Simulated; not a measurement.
Debugging a composite energy at a relaxed geometry of FH (charge +1) (Python API).

Notebook, run cell by cell (the value of a cell's last expression is shown):

```python
import itertools

import dft as az
from ase import Atoms
from ase.data import atomic_numbers, covalent_radii
import numpy as np
```

```python
params = {
    "basis": "def2-SVP",
    "functional": "r2SCAN",
    "net_charge": 1,
}
```

```python
atoms = Atoms(["H", "F"], positions=[
    [0.0, 0.0, 0.0],
    [0.0, 0.0, 1.035],
])
molecule = az.Crystal.molecule_from_ase(atoms)

calculation = molecule.calculation()
calculation = calculation.basis(gaussian=params["basis"])
calculation = calculation.functional(params["functional"])
calculation = calculation.charge(params["net_charge"])
calculation = calculation.spin("collinear", total=1)
symbols = [site.symbol for site in molecule.cartesian_sites]
start = np.array([site.position_ang for site in molecule.cartesian_sites], dtype=float)
r = calculation.relax(force_tolerance=0.01, max_steps=30).run(threads=1).report
end = np.array(r["positions_ang"])
# pairs closer than 1.2 times the sum of covalent radii, before or after
radius = [covalent_radii[atomic_numbers[s]] for s in symbols]
span = lambda where, i, j: np.linalg.norm(where[i] - where[j])
bonded = [(i, j) for i, j in itertools.combinations(range(len(symbols)), 2) if min(span(start, i, j), span(end, i, j)) < 1.2 * (radius[i] + radius[j])]
print("pair        before    after (A)")
for i, j in bonded:
    print(f"{symbols[i]}{i}-{symbols[j]}{j}".ljust(10), f"{span(start, i, j):8.4f} {span(end, i, j):8.4f}")

minimum = az.Crystal.molecule()
for symbol, place in zip(symbols, end):
    minimum = minimum.atom(symbol, place.tolist())
at_minimum = minimum.charge(params["net_charge"]).spin("collinear", total=1)
# MP2 extrapolated to the basis limit, plus the small-basis difference CCSD(T) - MP2
level = lambda method, basis: at_minimum.basis(gaussian=basis).correlation(method).run(threads=1).report
small, large, cluster = level("mp2", "cc-pVDZ"), level("mp2", "cc-pVTZ"), level("ccsd_t", "cc-pVDZ")
corr = lambda each: (each["free_energy_ev"] - each["reference_energy_ev"]) / 27.211386246
mp2_limit = (27 * corr(large) - 8 * corr(small)) / 19
pieces = {"HF / cc-pVTZ": large["reference_energy_ev"] / 27.211386246, "MP2 correlation, DZ-TZ limit": mp2_limit, "CCSD(T) - MP2 / cc-pVDZ": corr(cluster) - corr(small)}
for name, value in pieces.items():
    print(f"{name:32s} {value:14.6f} Ha")
print(f"{'sum':32s} {sum(pieces.values()):14.6f} Ha")
print("T1 diagnostic", round(cluster["correlation"]["coupled_cluster"]["t1_diagnostic"], 4))
```

    pair        before    after (A)
    H0-F1        1.0350   1.0172
    Traceback (most recent call last):
      File "<cell 3>", line 27, in <module>
        at_minimum = minimum.charge(params["net_charge"]).spin("collinear", total=1)
                     ^^^^^^^^^^^^^^
    AttributeError: 'Crystal' object has no attribute 'charge'

Why does it end like this?

The fault: settings are called on the crystal, without .calculation(). The cap on steps that the faulty run carried goes too. Mended:

```diff
--- before
+++ after
@@
 start = np.array([site.position_ang for site in molecule.cartesian_sites], dtype=float)
-r = calculation.relax(force_tolerance=0.01, max_steps=30).run(threads=1).report
+r = calculation.relax(force_tolerance=0.01).run(threads=1).report
 end = np.array(r["positions_ang"])
@@
     minimum = minimum.atom(symbol, place.tolist())
-at_minimum = minimum.charge(params["net_charge"]).spin("collinear", total=1)
+at_minimum = minimum.calculation().charge(params["net_charge"]).spin("collinear", total=1)
 # MP2 extrapolated to the basis limit, plus the small-basis difference CCSD(T) - MP2
```

Run as a notebook:

(earlier cells as before)

```python
atoms = Atoms(["H", "F"], positions=[
    [0.0, 0.0, 0.0],
    [0.0, 0.0, 1.035],
])
molecule = az.Crystal.molecule_from_ase(atoms)

calculation = molecule.calculation()
calculation = calculation.basis(gaussian=params["basis"])
calculation = calculation.functional(params["functional"])
calculation = calculation.charge(params["net_charge"])
calculation = calculation.spin("collinear", total=1)
symbols = [site.symbol for site in molecule.cartesian_sites]
start = np.array([site.position_ang for site in molecule.cartesian_sites], dtype=float)
r = calculation.relax(force_tolerance=0.01).run(threads=1).report
end = np.array(r["positions_ang"])
# pairs closer than 1.2 times the sum of covalent radii, before or after
radius = [covalent_radii[atomic_numbers[s]] for s in symbols]
span = lambda where, i, j: np.linalg.norm(where[i] - where[j])
bonded = [(i, j) for i, j in itertools.combinations(range(len(symbols)), 2) if min(span(start, i, j), span(end, i, j)) < 1.2 * (radius[i] + radius[j])]
print("pair        before    after (A)")
for i, j in bonded:
    print(f"{symbols[i]}{i}-{symbols[j]}{j}".ljust(10), f"{span(start, i, j):8.4f} {span(end, i, j):8.4f}")

minimum = az.Crystal.molecule()
for symbol, place in zip(symbols, end):
    minimum = minimum.atom(symbol, place.tolist())
at_minimum = minimum.calculation().charge(params["net_charge"]).spin("collinear", total=1)
# MP2 extrapolated to the basis limit, plus the small-basis difference CCSD(T) - MP2
level = lambda method, basis: at_minimum.basis(gaussian=basis).correlation(method).run(threads=1).report
small, large, cluster = level("mp2", "cc-pVDZ"), level("mp2", "cc-pVTZ"), level("ccsd_t", "cc-pVDZ")
corr = lambda each: (each["free_energy_ev"] - each["reference_energy_ev"]) / 27.211386246
mp2_limit = (27 * corr(large) - 8 * corr(small)) / 19
pieces = {"HF / cc-pVTZ": large["reference_energy_ev"] / 27.211386246, "MP2 correlation, DZ-TZ limit": mp2_limit, "CCSD(T) - MP2 / cc-pVDZ": corr(cluster) - corr(small)}
for name, value in pieces.items():
    print(f"{name:32s} {value:14.6f} Ha")
print(f"{'sum':32s} {sum(pieces.values()):14.6f} Ha")
print("T1 diagnostic", round(cluster["correlation"]["coupled_cluster"]["t1_diagnostic"], 4))
```

    pair        before    after (A)
    H0-F1        1.0350   1.0172
    HF / cc-pVTZ                         -99.535951 Ha
    MP2 correlation, DZ-TZ limit          -0.227491 Ha
    CCSD(T) - MP2 / cc-pVDZ               -0.014691 Ha
    sum                                  -99.778132 Ha
    T1 diagnostic 0.0075

Total energies depend on the basis set; only differences at equal settings carry meaning. The sum leaves out core correlation, relativity, the Hartree-Fock basis error and zero-point energy; a DZ-TZ extrapolation is rough. The species is open-shell (spin multiplicity 2). Inner cores stay frozen, so this is valence correlation. An extrapolation from small basis sets is rough. Wall time of the script: 1.6 s on 1 thread of AMD EPYC 9R45 96-Core Processor (Zen 5), with other jobs on the host, peak memory 0.18 GiB.

(A comment or docstring line of the script was reworded after the run, the code is as it ran.)
